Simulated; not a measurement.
C4H8O can be A, `CC(C)C=O`, or B, `C=C(C)CO`.

Isolated molecules relaxed with PBE0-D4/def2-TZVP; ΔE leaves out vibrations. CCSD(T)/CBS is the MP2 limit (def2-TZVPP, def2-QZVPP) plus CCSD(T) − MP2 in def2-TZVPP, frozen cores. DFT in def2-TZVPP. B3LYP here is the variant with VWN-RPA as its local correlation; programs differ in this. One conformer a species, not always the lowest.

Question: Which is lower in electronic energy at CCSD(T)/CBS, and by how much? (Estimate.)

Answer: The calculation gave: A, by 11.2 kcal/mol.

Question: Give E(B) − E(A) in kcal/mol with ωB97M-V, PBE0-D4, MP2/def2-TZVPP, B3LYP, r2SCAN-D4, CCSD/def2-TZVPP, PBE-D4. (Best estimate.)

Answer: Computed: ωB97M-V 12.2, PBE0-D4 12.1, MP2/def2-TZVPP 12.6, B3LYP 11.8, r2SCAN-D4 12.6, CCSD/def2-TZVPP 12.2, PBE-D4 12.4. None reverses the order clearly.

Largest T1 diagnostic: 0.012.

Wall times of runs on species here: CCSD(T)/def2-TZVPP single point (2 runs), 1.7 to 3.6 min each. They ran on 4 threads of Arm Neoverse V1 or Intel Xeon Platinum 8375C. Shared hosts; development build.
